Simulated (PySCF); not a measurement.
propionic acid: removing and adding an electron

System: propionic acid, `CCC(=O)O` (C3H6O2). Coordinates in Å; atoms count from 1 in this order:
```
C    -1.4063    0.1883    0.5846
C    -0.1219   -0.5643    0.3017
C     0.9847    0.3132   -0.2147
O     0.9231    1.5055   -0.3712
O     2.0950   -0.3902   -0.4922
H    -2.1774   -0.4956    0.9672
H    -1.2465    0.9806    1.3295
H    -1.7933    0.6698   -0.3248
H    -0.2711   -1.3715   -0.4350
H     0.2631   -1.0704    1.2035
H     2.7586    0.2389   -0.8123
```

These are calculated values, ωB97X-D3(BJ)/ma-def2-TZVP in PySCF (grid level 2) at geometries from PBE0-D3(BJ)/ma-def2-SVP. The prefix ma- adds one diffuse s and one diffuse p function on all atoms but H. Zero-point and thermal terms (298.15 K, 1 bar) come from unscaled PBE0-D3(BJ)/ma-def2-SVP harmonic frequencies, with soft modes damped to free rotors in the entropy.

Frontier levels of the parent: HOMO -10.68 eV, LUMO 1.09 eV.

Oxidation to the radical cation:
```
Vertical ionisation energy (electronic)              : 10.69 eV
Adiabatic ionisation energy (with zero-point energy) : 10.39 eV
Adiabatic, electronic part                           : 10.47 eV
Vertical gap at the product's structure              : 10.09 eV
Inner reorganisation energy (four-point)             : 601 meV
Relaxation of product / of parent                    : 216 / 385 meV
⟨S²⟩ of the product                                  : 0.755
Largest spin populations                             : O4 0.85, C2 0.12
Largest changes of atomic charge                     : O4 0.46, O5 0.16
Distances that move most (Å)                         : C3–O5 1.343 → 1.281; C3–O4 1.204 → 1.231; C2–C3 1.504 → 1.519; O5–H 0.969 → 0.978
Potential in acetonitrile                            : 7.90 V absolute, 3.36 V against Fc+/Fc computed at 4.54 V (solvation -28 → -265 kJ/mol)
```

Vertical electron affinity to the radical anion: -0.98 eV. The extra electron is not bound at this structure, the number hangs on the basis, and the ion was not relaxed.

Solvents are IEF-PCM continua (electrostatics only, gas-phase structures); absolute potentials refer to an electron at rest in vacuum. Fc+/Fc in acetonitrile, 4.54 V, is ωB97X-D3(BJ)/ma-def2-TZVP on PBE0-D3(BJ)/def2-SVP structures with GFN2-xTB thermal terms. Benchmark calculations put it near 5.0 V in acetonitrile and DMSO, so it is about 0.5 V low, and the value against it can read up to that much too high.

Measured values (NIST Chemistry WebBook, evaluated or the median of agreeing entries): vertical ionisation energy 10.62 eV (computed 10.69, difference 0.07); adiabatic ionisation energy 10.44 eV (computed 10.39, difference -0.05).

Cost: the PySCF run behind this (11 atoms in its input) took 7.2 min of wall time on one thread of AMD EPYC 9R14, with a peak memory of 0.81 GiB. The host was shared with other jobs.
